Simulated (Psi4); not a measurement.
Pair of molecules: H2O (SMILES O) (first 3 atoms) with C2H2 (SMILES C#C); geometry from B3LYP-D3(BJ)/def2-TZVP, rigid monomers moved along the line of their centres of mass till O1···H6 is 3.01 Å.
(charge 0, multiplicity 1):
```xyz
7

O      0.08452    -0.31129    -0.10994
H      0.94370    -0.13828    -0.50904
H     -0.54013     0.24481    -0.58741
C     -0.08676    -0.07350     3.96114
C     -0.12002     0.07204     5.15017
H     -0.05547    -0.19676     2.89911
H     -0.15061     0.19691     6.20476
```

These are SAPT0/jun-cc-pV(D+d)Z (Psi4 1.11) values and carry that method's errors.

Task: Which attractive term is largest, and how does the interaction split up?

Result: electrostatics -6.8, exchange 0.7, induction -0.5, dispersion -0.8, total -7.4 kJ/mol; the largest attraction is electrostatics.
